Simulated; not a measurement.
Two isomers of C4H7NO: A = `CN(C)C#CO`, B = `CCOCC#N`.

Gas-phase electronic energies from the program, PBE0-D4/def2-TZVP geometries. CCSD(T)/CBS adds triple-zeta CCSD(T) − MP2 to the extrapolated MP2 energy (def2 sets, frozen cores). DFT in def2-TZVPP. B3LYP here is the variant with VWN-RPA as its local correlation; programs differ in this. Each species was taken in one conformer, which may not be the lowest.

Q: Which isomer does CCSD(T)/CBS put lower? Give the gap. (Best estimate.)

A: the program gave: B, by 47.8 kcal/mol.

Q: Give E(B) − E(A) in kcal/mol with B3LYP, r2SCAN-D4, B2PLYP, HF/def2-TZVPP, CCSD(T)/def2-TZVPP, PBE0-D4, PBE-D4. (Best estimate.)

A: The calculation gave: B3LYP -44.0, r2SCAN-D4 -44.8, B2PLYP -46.7, HF/def2-TZVPP -50.9, CCSD(T)/def2-TZVPP -49.8, PBE0-D4 -42.1, PBE-D4 -41.1. None reverses the order clearly.

Largest T1 diagnostic: 0.012.

From PBE to PBE0 (25 % exact exchange), in def2-TZVPP and without D4, E(B) − E(A) moves by −1.0 kcal/mol. In def2-TZVPP, CCSD(T) changes the Hartree–Fock value by +1.2 kcal/mol (the triples alone add +0.1 kcal/mol) and MP2 changes it by +2.3 kcal/mol.

Wall-clock times of runs on species here: CCSD(T)/def2-TZVPP single point (2 runs), 15 s to 3.1 min each. They ran on 2 to 4 threads of AMD EPYC 7R13 or Intel Xeon Platinum 8488C, plus one NVIDIA H100 GPU for one of the runs. Shared hosts and GPUs; development build.
